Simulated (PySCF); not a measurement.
Gas-phase reaction: 2 C4H10 (isobutane) + CH3COOH ⇌ 2 CH3OCH3 + 2 C3H6 (propylene)

Computed with PySCF and rigid-rotor harmonic-oscillator thermochemistry at 1 bar. 'Table' is the NASA 1993 thermochemical table (part measured, part estimated). † marks an energy on the PBE0/def2-TZVP geometry and frequencies; other levels use their own. 6-31G* has spherical d functions here. All species are closed-shell singlets. B3LYP is the form with VWN-RPA correlation.

Levels: a) PBE/def2-SVP; b) B3LYP/6-31G*; c) LDA/def2-TZVP†; d) BLYP/def2-TZVP†.

Problem. Order the levels by the distance of their ΔH°(298 K) from the table for this reaction, closest first.

Solution. a (+10 kJ), b (-32 kJ), c (+47 kJ), d (-68 kJ)

The table gives 373 kJ. The order holds for this reaction alone, and for the 1993 entries, some of which have been revised since.
